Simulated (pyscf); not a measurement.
Single points on ωB97X-D3(BJ)/def2-SVP structures (PySCF, gas phase). Correlated levels are frozen-core, on RHF or UHF. ΔMP2 is the change of the MP2 total energy from the triple- to the quadruple-zeta basis.

Problem. For the elementary gas-phase step HC≡C–Cl (SMILES C#CCl) + HCl (SMILES Cl) → HC≡CH (SMILES C#C) + Cl–Cl (SMILES ClCl) (singlet surface; C–Cl, Cl–H broken, C–H, Cl–Cl formed), what barrier and reaction energy does CCSD(T)/def2-TZVPP + ΔMP2(QZVPP) give, measured from the separated reactants?

Solution. ΔE‡ = 66.1 kcal/mol, ΔE = +21.6 kcal/mol. Zero-point energy shifts the barrier by +1.4 kcal/mol. It is a four-centre exchange, with an imaginary mode of 199i cm⁻¹. This is the saddle that the search found; another between the same sides may lie lower. A restricted solution here is unstable towards spin polarisation, so biradical character is likely and single-reference numbers are less safe. The CCSD(T) − MP2 part came from the unnamed code, without density fitting, on the same reference. The largest closed-shell T1 diagnostic is 0.078, which may signal static correlation.
